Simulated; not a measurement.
`N=CN=CF` + NH₃ → `N=CN=CN` + H–F  (substitution at a C–F bond)

Calculated with an electronic-structure code (gas phase, PBE0-D4/def2-TZVP geometries, no zero-point term in ΔE). CCSD(T)/CBS adds triple-zeta CCSD(T) − MP2 to the extrapolated MP2 energy (def2 sets, frozen cores). This one scheme is used for every species. Functionals use def2-TZVPP. B3LYP here is the variant with VWN-RPA as its local correlation; programs differ in this. Each species was taken in one conformer, which may not be the lowest.

| level | ΔE (kJ/mol) | difference from CCSD(T)/CBS |
| --- | --- | --- |
| BLYP-D4 | -53.1 | 3.7 |
| B3LYP-D4 | -56.5 | 0.3 |
| PBE-QIDH | -63.5 | -6.7 |
| r2SCAN | -56.1 | 0.7 |
| r2SCAN0 | -60.4 | -3.6 |
| MP2/def2-SVP | -55.3 | 1.5 |
| HF/def2-TZVPP | -48.0 | 8.8 |
| SCS-MP2/def2-TZVPP | -54.4 | 2.4 |
| CCSD/def2-TZVPP | -50.6 | 6.2 |
| MP2/def2-QZVPP | -66.7 | -9.9 |
| CCSD(T)/CBS | -56.8 | 0 |

Largest T1 diagnostic among the species: 0.015.

From r2SCAN to r2SCAN0 (25 % exact exchange), in def2-TZVPP and without D4, ΔE moves by −4.3 kJ/mol. At CCSD(T), def2-SVP lies +12.7 kJ/mol from the extrapolated value and def2-TZVPP +5.5 kJ/mol.

CCSD(T)/CBS has its own doubt, a few kJ/mol and more with outer-core shells, so smaller differences from it don't rank the levels.

Wall times of runs on species here (2 to 10 atoms): BLYP-D4/def2-TZVPP single point (4 runs), 0.15 to 2 s each; PBE0-D4/def2-TZVP vibrational analysis (4 runs), 1.2 s to 2.7 min each. They ran on 2 threads of various AMD EPYC, Arm Neoverse and Intel Xeon processors (where recorded). Some hosts were shared, and the program was a development build.
